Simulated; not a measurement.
Starting geometry of a relaxation: Acetylene (intended: SMILES C#C), every atom displaced at random, sigma 0.30 A.

```xyz
4

C     -0.5802     0.0919    -0.2351
C      0.3554     0.1932     0.1904
H     -1.4683    -0.3216    -0.6036
H      1.6932     0.0365     0.6482
```
Charge 0, spin multiplicity 1.

**Question.** What does the optimisation end at, by Hartree-Fock/def2-TZVP, restricted?

**Answer.** After 7 energy evaluations the energy has fallen by 84.1 kcal/mol and the intended bonds are there. Against the start: Newly counted as bonds: C2–H4 (1.42 → 1.06 Å). The end point (D∞h): minimum.

Final geometry:
Bonds (Å): C1–C2 1.180, C1–H3 1.055, C2–H4 1.055; angles (°): C2–C1–H3 180.0, C1–C2–H4 180.0.

Bonds are judged by distance (1.2 times the sum of covalent radii, 1.32 for bridging hydrogen, 1.5 where pieces are held stiffly; atoms across a flat four-ring of two O, N, S or halogen bridges, and doubly bridged s-block atoms, are not joined).
